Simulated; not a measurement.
C3H6S can be A, `CCC=S`, or B, `C=CSC`.

Gas-phase electronic energies from the program, PBE0-D4/def2-TZVP geometries. CCSD(T)/CBS adds triple-zeta CCSD(T) − MP2 to the extrapolated MP2 energy (def2 sets, frozen cores). DFT in def2-TZVPP. B3LYP here is the variant with VWN-RPA as its local correlation; programs differ in this. One conformer a species, not always the lowest.

(1) Which isomer does CCSD(T)/CBS put lower? Give the gap. (An estimate is asked.)

(2) Give E(B) − E(A) in kcal/mol with MP2/def2-TZVPP, B3LYP-D4, r2SCAN-D4, B3LYP, CCSD(T)/def2-TZVPP, HF/def2-TZVPP, PBE-D4. (An estimate is asked.)

(3) Does the order hold for the free energy at 298.15 K (harmonic terms from PBE0-D4)? (An estimate is asked.)

Largest T1 diagnostic: 0.014.

Answers

(1) The program gave: A, by 3.6 kcal/mol.

(2) The calculation gave: MP2/def2-TZVPP 4.5, B3LYP-D4 2.2, r2SCAN-D4 1.9, B3LYP 2.4, CCSD(T)/def2-TZVPP 4.5, HF/def2-TZVPP 3.2, PBE-D4 1.8. None reverses the order clearly.

(3) The program gave: Yes: G(B) − G(A) = +2.2 kcal/mol, for one conformer each.

In def2-TZVPP, CCSD(T) changes the Hartree–Fock value by +1.3 kcal/mol (the triples alone add +0.2 kcal/mol) and MP2 changes it by +1.3 kcal/mol. From BLYP to BHLYP (50 % exact exchange), in def2-TZVPP and without D4, E(B) − E(A) moves by +0.7 kcal/mol.

Wall-clock times of runs on species here (10 atoms): PBE-D4/def2-TZVPP single point (2 runs), 2.6 to 3.3 s each; r2SCAN-D4/def2-TZVPP single point (2 runs), 4.5 to 4.9 s each; PBE0-D4/def2-TZVP relaxation (2 runs), 31 to 62 s each; PBE0-D4/def2-TZVP vibrational analysis (2 runs), 2.3 to 3 min each. They ran on 2 threads of AMD EPYC 7B13 (where recorded). Some hosts were shared with other jobs. The program was a development build.
